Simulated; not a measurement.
Input (SVWN5/def2-TZVPD):

Input:
```yaml
crystal:
  periodic: [false, false, false]
  atoms:
    - {symbol: O, position_ang: [-0.00000000, -0.00000000, -0.99326010]}
    - {symbol: S, position_ang: [0.00000000, 0.00000000, 0.49663005]}
basis:
  gaussian:
    orbitals: def2-TZVPD
hamiltonian:
  xc: {name: SVWN5}
total_charge: 1
magnetization: {spin_polarized: true, initial_magnetization: 1}
```

Output:

```
Functional definition: SVWN5
integrals: 0.02 GiB planned
477 factors; their error is unknown
mean field: 0.19 GiB planned
mean field evaluation 1: about -12794.2837 eV, gradient 8.4e1 eV
mean field evaluation 2: about -12596.1220 eV, gradient 1.7e2 eV
mean field evaluation 4: about -12816.4847 eV, gradient 3.0e1 eV
mean field evaluation 8: about -12820.0780 eV, gradient 3.4e0 eV
mean field evaluation 16: about -12820.1299 eV, gradient 5.9e-2 eV
mean field -12820.12994204 eV, -471.1310855736 hartree, gradient 1.6e-5 eV, S^2 0.751307; 1 other end points of the search recorded, 0 dependent functions left out
reference -12820.12996567 eV, -471.1310864420 hartree; 12, 11 occupied and 74, 75 virtual orbitals, 477 factors
Total energy: -12820.12996567 eV, -471.1310864420 hartree
```
